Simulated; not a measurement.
We consider antifluorite Na2Se, described by Hartree–Fock (PAW).

Numerical settings: plane-wave cutoff 460 eV, 6×6×6 k mesh, Fermi–Dirac smearing 0.01 eV, scalar-relativistic PAW data made under PBE.

Cell (measured lattice):

```xyz
3
Lattice="0.0000 3.4116 3.4116 3.4116 0.0000 3.4116 3.4116 3.4116 0.0000" Properties=species:S:1:pos:R:3 pbc="T T T"
Na     1.7058     1.7058     1.7058
Na     5.1174     5.1174     5.1174
Se     0.0000     0.0000     0.0000
```

Q: What does this level give for the band gap?

A: 
- band gap: 8.72 eV (on the SCF k mesh) (direct)

Note: cell and atoms aren't relaxed at this level (pressure 1.3 GPa).

Spin–orbit coupling is not included.

Computed values are for the static lattice.

The result took around 120 core-seconds (rough).

The program is an electronic-structure code.
